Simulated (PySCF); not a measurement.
Isomers of C5H6. The calculation used TDDFT PBE0/def2-SVPD, vertical, gas phase, core orbitals frozen in the response in PySCF 2.14.0, density-fitted response routines. Geometries: PBE0-D3(BJ)/def2-SVP; one conformer of each isolated species. Triplets are in the Tamm–Dancoff approximation.

Problem. Rank by computed S1–T1 gap, lowest first.
A. `C=CC1=CC1`
B. `C=C1C=C1C`
C. `C(=C=C=C)C`
D. `C=CC1C=C1`
E. `C#C/C=C\C`

Solution. B (1.05 eV), D (1.31 eV), C (1.51 eV), E (2.08 eV), A (2.23 eV).

```tsv
SMILES	S1−T1 (eV)	S1 (eV)	T1 (eV)	S1 mainly	T1 mainly	f(S1)
C=C1C=C1C	1.05	4.43	3.38	H→L (99%)	H→L (95%)	0.025
C=CC1C=C1	1.31	5.32	4.01	H→L (88%)	H→L (64%)	0.047
C=C=C=CC	1.51	4.15	2.64	H-1→L (99%)	H→L (98%)	0.000
C#C/C=C\C	2.08	5.41	3.34	H-1→L (97%)	H→L (96%)	0.000
C=CC1=CC1	2.23	5.09	2.86	H→L (95%)	H→L (95%)	0.350
```

H and L stand for HOMO and LUMO. For `C=C=C=CC` and `C#C/C=C\C` the leading configurations of S1 and T1 differ. Singlets come from full response and triplets from the Tamm–Dancoff approximation.

Time and hardware: 5 timed runs behind this (TDDFT PBE0/def2-SVPD; inputs of 11 atoms) needed 16 to 66 s of wall time each (median 38 s), on one thread (processor not recorded).
